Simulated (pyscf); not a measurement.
5 gas-phase steps of one pattern: four-centre exchange on the singlet surface, B–Cl + H–O or B–F + H–O broken and B–O + Cl–H or B–O + F–H formed. PySCF, gas phase, ωB97X-D3(BJ)/def2-SVP geometries. Electronic energies in eV, between the relaxed ends of the descent from the saddle (adducts or complexes of the species named), with the reactant end as zero; ΔE‡ and ΔE at ωB97X-D3(BJ)/def2-TZVP. Rows were drawn at random from the steps of this pattern with a verified saddle, stable references and a bound adduct at one end at least.

```csv
row,step,ΔE,ΔE‡
1,HO–B(Cl)–Cl + H₂O → HO–B(OH)–Cl + HCl,-0.49,0.65
2,H₂O + O=B–Cl → O=B–OH + HCl,-0.15,1.03
3,H₂O + HO–B(OH)–F → HO–B(OH)–OH + HF,-0.09,?
4,HO–GeH₃ + H₂B–F -> H₂B–O–GeH₃ + HF,+0.25,1.03
5,H₂O + F–B(Cl)–Cl -> HO–B(Cl)–Cl + HF,+0.26,1.12
```

Question: From a straight line through the complete rows, estimate the missing barrier and say how far the line can be trusted.

Answer: Over the 4 complete rows the means are -0.03 (ΔE) and 0.96 (ΔE‡); least squares gives b = 0.52 and a = 0.97 eV, with residuals of 0.08 eV (root mean square; largest 0.14, row 2). For row 3: 0.97 + 0.52 × (-0.09) = 0.92 eV. The computed barrier is 1.20 eV, 0.28 over the line. The residuals are small against the spread of the barriers, yet the miss is well beyond them: with only four points, and row 1 far from the rest, a close fit doesn't vouch for a new row. Each barrier is that of the saddle found. Elements up to Kr have no core potential and no relativistic terms here.
